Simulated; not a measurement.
The input, for the program:

```yaml
crystal:
  periodic: [false, false, false]
  atoms:
    - {symbol: B, position_ang: [0.084376, 0.005225, 0.058694]}
    - {symbol: Si, position_ang: [-0.080498, 0.013599, -1.810651]}
    - {symbol: Cl, position_ang: [-0.003878, -0.018825, 1.751957]}
basis:
  gaussian: {orbitals: 6-31G}
magnetization: {spin_polarized: false, initial_magnetization: 2}
correlation: {method: sc_nevpt2, electrons: outside_noble_gas}
```

```sh
$ dft run in.yaml --threads 1 --pin off --events-out ev --progress --plain --max-ram 2393MiB
```

Question: What does the program do with this input?

Answer: Refused. The input was made wrong on purpose (method needs an active space), so the run isn't a sound calculation of what was asked.
```
Error: this correlation method needs an active space: name one as the reference
```

Timing: the CCSD(T)/6-31G run behind this (3 atoms in its input) lasted 0.03 s of wall time on one thread of Arm Neoverse V1. The host was shared, so the time is rough. The program was a development build.
